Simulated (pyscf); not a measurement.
Thermochemistry of product channels of H₂N–AlH₂ + H₂C=CH₂ on the singlet surface, in kJ/mol, from ωB97M-D3(BJ)/def2-TZVP energies (ideal gas, 1 atm, RRHO with modes under 100 cm⁻¹ raised to 100, one conformer, R ln 2 for chiral ones without a mode under 150 cm⁻¹). PySCF, gas phase, ωB97X-D3(BJ)/def2-SVP geometries.

```csv
products,ΔE,ΔH(298 K),ΔG(600 K),ΔG(900 K)
H₂N–Al [singlet] + H₃C–CH₃,-66.4,-44.8,-40.8,-36.6
H₃C–CH₂–AlH–NH₂,-132.4,-115.7,-33.7,+5.7
H₂N–CH₂–CH₂–AlH₂,-44.8,-30.5,+69.2,+118.7
H₃C–CH₂–NH–AlH₂,-72.1,-58.5,+31.6,+76.3
H₂C=CH–AlH–NH₂ + H₂,+14.5,+4.9,+13.5,+13.8
HN=AlH + H₃C–CH₃,+119.7,+132.1,+139.4,+143.8
```

The channel to H₃C–CH₂–AlH–NH₂ turns unfavourable between 298 and 1200 K (ΔG from -74.6 kJ/mol to +43.9 kJ/mol). The channel to H₃C–CH₂–NH–AlH₂ turns unfavourable between 298 and 1200 K (ΔG from -13.9 kJ/mol to +120.0 kJ/mol).

H₂N–CH₂–CH₂–AlH₂ is here not an open chain: its nitrogen's lone pair binds to its own aluminium, which closes a four-membered ring.

These are energies of the channels, which say nothing of barriers. H₃C–CH₂–AlH–NH₂ lies 62.3 kJ/mol over its isomer H₃C–Al(CH₃)–NH₂ (electronic energy, ωB97M-D3(BJ)/def2-TZVP). H₂N–CH₂–CH₂–AlH₂ lies 149.8 kJ/mol over its isomer H₃C–Al(CH₃)–NH₂ (electronic energy, ωB97M-D3(BJ)/def2-TZVP).
